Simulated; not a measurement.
Atom: chlorine atom, Cl (charge 0, doublet).

Property: electron affinity (to the singlet state of charge -1; a negative value means that the extra electron is unbound and the number depends on the basis; each state is the SCF solution reached for its spin), in eV. Valence correlation only, unless marked. Open shells are spin-unrestricted. Spin-orbit coupling is left out. Non-relativistic. Anions need diffuse functions: aug- sets have them; def2-D sets add few. CBS(X,Y): correlation extrapolated as X^-3; Hartree-Fock from the larger set.

```json
[
 {"level": "HF/aug-cc-pVDZ", "program": "unnamed code", "electron affinity (eV)": "2.47"}
]
```

Question: What does CCSD(T)/CBS(aug-cc-pV(T+d)Z,aug-cc-pV(Q+d)Z) give?

Answer: 3.69 eV
